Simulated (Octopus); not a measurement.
# BLYP-TS (scalar, in the pseudopotentials, sg15 potentials, box margin 4 angstrom, extra states 0, grid spacing 0.15 angstrom, mix field default) run of SO2F2 (sulfuryl fluoride)

Aim: the vertical ionisation energy of SO2F2 (sulfuryl fluoride) at BLYP-TS (scalar, in the pseudopotentials, sg15 potentials, box margin 4 angstrom, extra states 0, grid spacing 0.15 angstrom, mix field default), from 2 runs. 

The results are computed with Octopus 16.4.

4 further runs of the same task are left out: 4 that didn't finish.

## Step 1: The structure to begin with

SO2F2: 5 atoms, total charge 0, spin state singlet. As SMILES, `O=S(=O)(F)F`. Geometry: relaxed at PBE0-D4/def2-TZVP.

Bond lengths: O1–S2 1.404 Å, S2–O3 1.404 Å, S2–F4 1.539 Å, S2–F5 1.539 Å. Angles: O1–S2–O3 124.9°, O1–S2–F4 108.1°, O1–S2–F5 108.1°, O3–S2–F4 108.1°, O3–S2–F5 108.1°, F4–S2–F5 95.6°.

## Step 2: Energy and forces at BLYP-TS (scalar, in the pseudopotentials, sg15 potentials, box margin 4 angstrom, extra states 0, grid spacing 0.15 angstrom, mix field default)

Launch:

```sh
$ OMP_NUM_THREADS=1 octopus > gs.log
```

Output:

```text
Version                : 16.4
[... 72 lines left out ...]
** Warning:
[... 65 lines left out ...]
** Warning:
[... 12 lines left out ...]
#  State  Eigenvalue [eV]  Occupation    Error
[... 10 lines left out ...]
#  State  Eigenvalue [eV]  Occupation    Error
[... 74 lines left out ...]
#  State  Eigenvalue [eV]  Occupation    Error
[... 10 lines left out ...]
#  State  Eigenvalue [eV]  Occupation    Error
[... 7 lines left out ...]
** Warning:
[... 2 lines left out ...]
Octopus emitted 3 warnings.
[... 3 lines left out ...]
  or contact the octopus developers for details.
```

It took 64 s on 1 thread of Arm Neoverse V1, shared host; peak memory 0.16 GiB.

## Step 3: The doublet cation

Launch:

```sh
$ OMP_NUM_THREADS=1 octopus > gs.log
```

Output:

```text
Version                : 16.4
[... 72 lines left out ...]
** Warning:
[... 65 lines left out ...]
** Warning:
[... 22 lines left out ...]
#  State  Spin  Eigenvalue [eV]  Occupation    Error
[... 24 lines left out ...]
Converged eigenvectors: 0
#  State  Spin  Eigenvalue [eV]  Occupation    Error
[... 5 lines left out ...]
  [output of 14 eigenvalues skipped: maximum error = 1.0E+00]
[... 81 lines left out ...]
#  State  Spin  Eigenvalue [eV]  Occupation    Error
[... 5 lines left out ...]
  [output of 14 eigenvalues skipped: maximum error = 2.5E-06]
[... 18 lines left out ...]
Converged eigenvectors: 0
#  State  Spin  Eigenvalue [eV]  Occupation    Error
[... 5 lines left out ...]
  [output of 14 eigenvalues skipped: maximum error = 5.9E-07]
[... 16 lines left out ...]
** Warning:
[... 2 lines left out ...]
Octopus emitted 3 warnings.
[... 3 lines left out ...]
  or contact the octopus developers for details.
```

It took 4.4 min on 1 thread of Arm Neoverse V1, shared host; peak memory 0.21 GiB.

## Step 4: Outcome

Level: BLYP-TS (scalar, in the pseudopotentials, sg15 potentials, box margin 4 angstrom, extra states 0, grid spacing 0.15 angstrom, mix field default).

| quantity | value |
| --- | --- |
| singlet SO2F2: total energy | -89.82702 Eh |
| singlet SO2F2: dipole moment | 1.11 D |
| singlet SO2F2: HOMO energy | -8.80 eV |
| singlet SO2F2: dispersion energy | -0.29 kJ/mol |
| doublet cation: total energy | -89.35977 Eh |
| doublet cation: HOMO energy (highest over α and β) | -17.37 eV |
| doublet cation: dispersion energy | -0.44 kJ/mol |
| vertical ionisation energy (to the doublet cation) | 12.715 eV |

The vertical ionisation energy comes to 12.71 eV (1227 kJ/mol). The negative HOMO energy of the first species, 8.80 eV, lies 3.91 eV below that difference.
